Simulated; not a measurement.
Breaking the O1–F2 bond in FHO (SMILES OF) (multiplicity 1 held, fragments rigid). Energies count from the point at 1.429 Å.
Geometry at that point (charge 0, multiplicity 1):
```xyz
3

O     -0.59212     0.38933     0.00000
F      0.65807    -0.30372     0.00000
H     -1.18565    -0.38122     0.00000
```

R- and RO- levels are restricted; in cc, def2 and unpolarised 6-31G sets they are followed outwards from rest. Unrestricted levels (U-) break spin symmetry where that is lower. Left out are points that failed, MP2 points that dive below the minimum, coupled-cluster points behind a jump of the amplitudes or a sharp parting from full CI or MRCI, small-basis points behind a change of solution, and semi-empirical points at long bonds. Curves can end on different states.

Cores are frozen in the correlated methods.

Run with an electronic-structure code (Gaussian basis) for Hartree–Fock, density functionals and correlated methods. Values without a source in brackets are computed.

Energies in kcal/mol.

```tsv
R (Å)	U-r2SCAN/cc-pVTZ	R-B3LYP/cc-pVTZ	U-B3LYP/cc-pVTZ	R-MP2/cc-pVTZ	U-MP2/cc-pVTZ
1.144	57.4	56.9	56.9	55.3	55.3
1.286	10.6	10.5	10.5	9.6	9.6
1.429	0.0	0.0	0.0	0.0	0.0
1.572	5.9	6.0	6.0	6.6	35.7
1.715	18.2	18.8	18.8	19.5	47.1
1.930	32.9	40.7	34.2	40.6	51.6
2.144	39.9	60.6	41.1	58.0	52.6
2.502	45.2	85.2	45.8	73.8	53.2
2.859	47.9	100.7	48.1	73.6	53.2
3.288	49.8	111.5	49.4	56.9	53.5
3.859	50.8	118.7	50.1	18.8	53.8
4.574	51.1	122.4	50.3	left out	54.0
```

Doubts at one or more of the structures used: a spin-contaminated determinant (U-r2SCAN/cc-pVTZ, U-B3LYP/cc-pVTZ, U-MP2/cc-pVTZ); a restricted determinant that unrestricted orbitals would lower (R-B3LYP/cc-pVTZ, R-MP2/cc-pVTZ).

The program is a quantum-chemistry and plane-wave code.
